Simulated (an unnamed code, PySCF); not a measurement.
Data sheet of CH3S (SMILES C[S], multiplicity 2)

```
quantity                              value                                                                                                     level  conditions
---------------------------  --------------  --------------------------------------------------------------------------------------------------------  ----------
dipole moment                        1.70 D                                                                                   B3LYP/def2-TZVPD, PySCF         [1]
dipole moment                        1.75 D                                                                                     PBE/def2-TZVPD, PySCF         [2]
dipole moment                        1.72 D                                                                                    PBE0/def2-TZVPD, PySCF         [2]
dipole moment                        1.77 D                                                                                  r2SCAN/def2-TZVPD, PySCF         [1]
mean static polarisability       35.7 bohr³                                                                                   B3LYP/def2-TZVPD, PySCF         [1]
mean static polarisability       36.6 bohr³                                                                                     PBE/def2-TZVPD, PySCF         [2]
mean static polarisability       35.1 bohr³                                                                                    PBE0/def2-TZVPD, PySCF         [2]
mean static polarisability       35.4 bohr³                                                                                  r2SCAN/def2-TZVPD, PySCF         [1]
adiabatic electron affinity         1.89 eV  CCSD(T)/CBS(aug-cc-pV(T+d)Z,aug-cc-pV(Q+d)Z) + [CCSDT(Q) - CCSD(T)]/aug-cc-pV(D+d)Z + core + X2C, unnamed        [3]
atomisation energy           382.9 kcal/mol              CCSD(T)/CBS(cc-pV(Q+d)Z,cc-pV(5+d)Z) + [CCSDT(Q) - CCSD(T)]/cc-pV(D+d)Z + core + X2C, unnamed        [4]
```

[1] gas phase, geometry r2SCAN-D4/def2-TZVP. [2] gas phase, geometry B3LYP-D3(BJ)/def2-TZVP. [3] electronic), positive where energy is released. No spin-orbit coupling. [4] electronic, to ground-state atoms. No spin-orbit coupling.

Each value carries the errors of the level beside it; levels differ from row to row.

The unnamed code is a program for electronic structure.
